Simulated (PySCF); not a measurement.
**doublet [P2]−: levels of theory compared**

Wanted: a comparison of 6 runs (UB3LYP/6-31G*, U-wB97X/def2-TZVPPD, UBLYP/def2-TZVPPD, UCAM-B3LYP/def2-TZVPPD, UPBE/def2-TZVPPD, UTPSS/def2-TZVPPD) of doublet [P2]−. Input form: a Python script.

Program for the calculation: PySCF 2.14.0.

3 further runs of the same task are left out: 3 set aside as unsound or not needed.

### 1 The structure to begin with

[P2]− has 2 atoms, charge -1, and is taken as a doublet. SMILES of the parent species: `P#P`. The bond length is the one measured for the parent species. That shape belongs to the parent species and isn't relaxed for this state.

Bond lengths: P1–P2 1.893 Å.

### 2 A single-point energy at UB3LYP/6-31G(d) (spherical functions) (run 1)

calc.py

```python
from pyscf import gto, dft

mol = gto.M(
    atom='''
P    0.000000   0.000000   0.000000
P    0.000000   0.000000   1.893400
''',
    spin=1,
    charge=-1,
    verbose=3,
    basis='6-31g*',
    max_memory=1860,
)

mf = dft.UKS(mol, xc='b3lyp')
mf.grids.level = 5
mf.conv_tol = 1e-10
mf.kernel()
if not mf.converged:
    mf = mf.newton().run(mf.mo_coeff, mf.mo_occ)

etot = mf.e_tot
print('E = %.10f Eh' % etot)
```

Run with:

```console
$ OMP_NUM_THREADS=1 python calc.py
```

What it wrote:

```text
WARN: HOMO -0.128125991123844 >= LUMO -0.128125991123846

converged SCF energy = -682.692707421964  <S^2> = 0.75198641  2S+1 = 2.0019854
E = -682.6927074220 Eh
```

Wall time 3.9 s (1 thread of Arm Neoverse V1, shared host); peak memory 0.23 GiB.

### 3 The energy at U-wB97X/def2-TZVPPD (run 2)

input.py

```python
from pyscf import gto, dft

molecule = gto.M(
    atom=[
    ('P', (0.000000, 0.000000, 0.000000)),
    ('P', (0.000000, 0.000000, 1.893400)),
],
    spin=1,
    max_memory=1860,
    basis='def2-tzvppd',
    verbose=3,
    charge=-1,
)

mf = dft.UKS(molecule, xc='wb97x')
mf.conv_tol = 1e-10
mf.grids.level = 5
mf.kernel()
if not mf.converged:
    mf = mf.newton().run(mf.mo_coeff, mf.mo_occ)

e_final = mf.e_tot
print('Final energy', e_final)
```

Run with:

```console
$ OMP_NUM_THREADS=1 python input.py
```

What it wrote:

```text
WARN: HOMO -0.102705260806701 >= LUMO -0.102705260806703

converged SCF energy = -682.709123259518  <S^2> = 0.75982303  2S+1 = 2.009799
Final energy -682.7091232595178
```

Run time: 17 s. Hardware: 1 thread of Arm Neoverse V1, shared host; peak memory 0.46 GiB.

Runs 3 to 5 aren't shown in full; the table further down has their settings and results.

### 4 The energy at UTPSS/def2-TZVPPD (run 6)

mol.xyz

```xyz
2
P2
P      0.000000     0.000000     0.000000
P      0.000000     0.000000     1.893400
```

run.py

```python
from pyscf import gto, dft

mol = gto.M(
    atom='mol.xyz',
    spin=1,
    basis='def2-tzvppd',
    max_memory=1860,
    verbose=4,
    charge=-1,
)

mf = dft.UKS(mol)
mf.xc = 'tpss'
mf.grids.level = 5
mf.conv_tol = 1e-10
mf.kernel()
if not mf.converged:
    mf = mf.newton().run(mf.mo_coeff, mf.mo_occ)

etot = mf.e_tot
print('Final energy', etot)
```

Run with:

```console
$ OMP_NUM_THREADS=1 python run.py
```

What it wrote:

```text
PySCF version 2.14.0

[INPUT] num. atoms = 2
[INPUT] num. electrons = 31
[INPUT] charge = -1
[INPUT] spin (= nelec alpha-beta = 2S) = 1
[INPUT] symmetry False subgroup None
[INPUT] Mole.unit = angstrom
[INPUT] Symbol           X                Y                Z      unit          X                Y                Z       unit  Magmom
[INPUT]  1 P      0.000000000000   0.000000000000   0.000000000000 AA    0.000000000000   0.000000000000   0.000000000000 Bohr   0.0
[INPUT]  2 P      0.000000000000   0.000000000000   1.893400000000 AA    0.000000000000   0.000000000000   3.578007444251 Bohr   0.0

nuclear repulsion = 62.8841620666526
number of shells = 32
number of NR pGTOs = 138
number of NR cGTOs = 96
basis = def2-tzvppd
ecp = {}

[... 33 lines left out ...]
[... the frontier-level lines of each cycle are left out ...]
[... 3 lines left out ...]
[... 38 lines left out ...]
converged SCF energy = -682.772291890066  <S^2> = 0.75546763  2S+1 = 2.0054602
Final energy -682.7722918900655
```

Wall time 24 s (1 thread of Arm Neoverse V1, shared host); peak memory 0.51 GiB.

### 5 Overview of the runs

```csv
run,level,energy (Eh),HOMO energy (eV),LUMO energy (eV),⟨S²⟩,wall time
1,UB3LYP/6-31G* (spherical functions),-682.692707,2.22,3.66,0.752,3.9 s
2,U-wB97X/def2-TZVPPD,-682.709123,-0.56,5.27,0.760,17 s
3,UBLYP/def2-TZVPPD,-682.732083,2.65,2.75,0.753,10 s
4,UCAM-B3LYP/def2-TZVPPD,-682.738832,0.40,4.42,0.759,17 s
5,UPBE/def2-TZVPPD,-682.416789,2.45,2.56,0.753,10 s
6,UTPSS/def2-TZVPPD,-682.772292,2.35,2.64,0.755,24 s
```

### 6 What came out

| quantity | value |
| --- | --- |
| run 6: total energy | -682.77229 Eh |
| run 6: HOMO energy (highest over α and β) | 2.35 eV |
| run 6: LUMO energy (lowest over α and β) | 2.64 eV |
| run 6: ⟨S²⟩ | 0.755 |

In words: Totals of different functionals can't be ranked against each other. In runs 1, 3, 4, 5, 6 the HOMO lies above zero, so the outermost electron may be held by the basis alone. All runs together took 83 s, the longest 24 s.
